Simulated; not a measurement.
Input (CCSD(T)/def2-QZVPP):
A basis named .json is the Basis Set Exchange file of that set.

Input:
```yaml
crystal:
  periodic: [false, false, false]
  atoms:
    - {symbol: C, position_ang: [-0.00000000, -0.00000000, -0.62165074]}
    - {symbol: C, position_ang: [0.00000000, 0.00000000, 0.62165074]}
    - {symbol: H, position_ang: [0.00000000, 0.00000000, 1.70119702]}
    - {symbol: H, position_ang: [-0.00000000, -0.00000000, -1.70119702]}
basis:
  gaussian:
    orbitals: def2-QZVPP.json
total_charge: 1
magnetization: {spin_polarized: true, initial_magnetization: 1}
correlation: {method: ccsd_t, electrons: outside_noble_gas}
```

Output:

```
Functional definition: HF
integrals: 0.90 GiB planned
1036 factors; integrals over basis functions are off by at most 1.3e-3 eV
mean field: 0.45 GiB planned
mean field evaluation 1: about -2080.0321 eV, gradient 1.8e1 eV
mean field evaluation 2: about -2080.0338 eV, gradient 1.8e1 eV
mean field evaluation 4: about -2081.5459 eV, gradient 1.1e0 eV
mean field evaluation 8: about -2081.5547 eV, gradient 3.1e-4 eV
mean field evaluation 16: about -2080.8336 eV, gradient 9.0e0 eV
mean field evaluation 32: about -2081.5535 eV, gradient 1.1e-1 eV
mean field -2081.55474339 eV, -76.4957258911 hartree, gradient 2.1e-6 eV, S^2 0.755062; 4 other end points of the search recorded, 0 dependent functions left out
2 core orbitals not correlated
reference -2081.55474339 eV, -76.4957258911 hartree; 5, 4 occupied and 167, 168 virtual orbitals, 1036 factors
second order -7.16938528 eV of doubles, -0.00000000 eV of singles
coupled cluster: 1.78 GiB planned
cycle   1  -7.46534356 eV  change   -3.0e-1 eV  update   5.7e-2
cycle   2  -7.69043789 eV  change   -2.3e-1 eV  update   1.9e-2
cycle   3  -7.72360071 eV  change   -3.3e-2 eV  update   7.5e-3
cycle   4  -7.72436827 eV  change   -7.7e-4 eV  update   2.2e-3
cycle   5  -7.72477387 eV  change   -4.1e-4 eV  update   4.9e-4
cycle   6  -7.72480616 eV  change   -3.2e-5 eV  update   1.3e-4
cycle   7  -7.72484859 eV  change   -4.2e-5 eV  update   3.7e-5
cycle   8  -7.72485829 eV  change   -9.7e-6 eV  update   1.2e-5
cycle   9  -7.72485383 eV  change    4.5e-6 eV  update   3.7e-6
perturbative correction -0.33824459 eV, -0.0124302593 hartree
Total energy: -2089.61784181 eV, -76.7920392927 hartree
```
